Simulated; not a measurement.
Reaction: NO (SMILES O=[N], doublet) → NO+ (parent SMILES [N]=O, singlet) + e-
Each species at its own B3LYP-D3(BJ)/def2-TZVP minimum.

Total energies in hartree. Open shells are spin-unrestricted; no spin-orbit coupling. Cores are frozen in correlated methods. No relativity. The UHF reference of NO ([N]=O, doublet) is spin-contaminated (<S^2> up to 0.04 over the pure value in the sets run).

```tsv
species	HF/cc-pVTZ	CCSD(T)/cc-pVTZ	HF/cc-pVQZ	CCSD(T)/cc-pVQZ	CCSDT(Q)/cc-pVQZ
1: NO (SMILES [N]=O, doublet)	-129.29743	-129.71669	-129.30715	-129.75435	-129.75612
2: NO+ (parent SMILES [N]=O, singlet)	-128.96674	-129.38331	-128.97690	-129.41796	-129.41959
```

Question: Work out the adiabatic ionisation energy (0 K, harmonic B3LYP-D3(BJ) zero-point energies) in eV: take Hartree-Fock from cc-pVQZ, extrapolate the CCSD(T) correlation energy as X^-3 (X = 3, 4), and add CCSDT(Q) - CCSD(T) in cc-pVQZ. The further terms named in the bracket sum to +0.00116 hartree. 1 hartree = 27.211 eV.

Answer: 
Species 1: correlation (64·(-0.44720) - 27·(-0.41926))/37 = -0.46759; step -0.00177; E1 = -129.30715 + (-0.46759) + (-0.00177) = -129.77651
Species 2: correlation (64·(-0.44106) - 27·(-0.41657))/37 = -0.45893; step -0.00163; E2 = -128.97690 + (-0.45893) + (-0.00163) = -129.43746
-1·E1 +1·E2 +0.00116 = 0.34021 hartree = 9.26 eV. Measured: 9.26 eV (CCCBDB table in ASE). The composite differs from it by -0.00 eV; core, relativistic and spin-orbit terms are not in it.
